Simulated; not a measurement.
Input file:

```yaml
crystal:
  periodic: [false, false, false]
  atoms:
    - {symbol: C, position_ang: [0.000000, 0.000000, 0.373661]}
    - {symbol: C, position_ang: [0.000000, 0.000000, -1.813339]}
    - {symbol: H, position_ang: [0.000000, 0.000000, 1.439678]}
basis:
  gaussian: {orbitals: cc-pVDZ, fitting: {mean_field: def2-universal-jkfit}}
magnetization: {spin_polarized: false, initial_magnetization: 1}
correlation: {active_space: {window: {electrons: 3, orbitals: 2}}}
accuracy: high
scf: {lower_state_search: off}
```

```sh
$ dft run in.yaml --threads 1 --pin off --events-out ev --progress --plain --max-ram 2393MiB
```

Problem. Roughly how long does this take on 1 thread of Arm Neoverse V1, shared host, and how much host memory?

Solution. 0.12 s wall and 0.16 GiB.

```
these checks for a lower state are left out or cut short: stability, starts, cluster_reference, orbital_swaps, neighbouring_geometries, increment
168 factors; integrals over basis functions are off by at most 2.6e-1 eV
mean field evaluation 1: about -2059.2958 eV, gradient 2.8e1 eV
mean field evaluation 2: about -2044.3136 eV, gradient 7.4e1 eV
mean field evaluation 4: about -2063.0697 eV, gradient 7.0e0 eV
mean field evaluation 8: about -2063.2538 eV, gradient 1.7e0 eV
mean field -2064.58086055 eV, -75.8719472021 hartree, gradient 1.5e-8 eV, S^2 0.750000; 0 other end points of the search recorded, 0 dependent functions left out
reference -2064.58086055 eV, -75.8719472021 hartree; 7, 6 occupied and 26, 27 virtual orbitals, 168 factors
state -2064.58086055 eV, -75.8719472021 hartree
Total energy: -2064.58086055 eV, -75.8719472021 hartree
Checks for a lower state left out: stability, starts, cluster_reference, orbital_swaps, neighbouring_geometries, increment
```
